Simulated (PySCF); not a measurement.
Input for PySCF: R-HF/STO-3G on C2H4 (SMILES C=C).

```python
from pyscf import gto, scf, dft, mp
from pyscf.data.elements import chemcore

mol = gto.M(
    atom='''
    C     0.63587372    0.57709716    0.24900637
    C    -0.04035375   -0.56029346    0.14687972
    H     0.16449819    1.49099140    0.59027097
    H     1.68603613    0.64070066   -0.00892310
    H     0.42937169   -1.47330580   -0.19833528
    H    -1.09180839   -0.62224085    0.40077639
    ''',
    basis='sto-3g',
    charge=0, spin=0, verbose=3, max_memory=1800)
mf = scf.RHF(mol)
mf.conv_tol = 1e-8
mf.max_cycle = 100
mf.kernel()
if not mf.converged:
    mf = mf.newton().run(mf.mo_coeff, mf.mo_occ)
```

Program output:

```
converged SCF energy = -77.073223015287
```

Self-consistency was reached.

Cost: roughly 0.25 core-seconds.
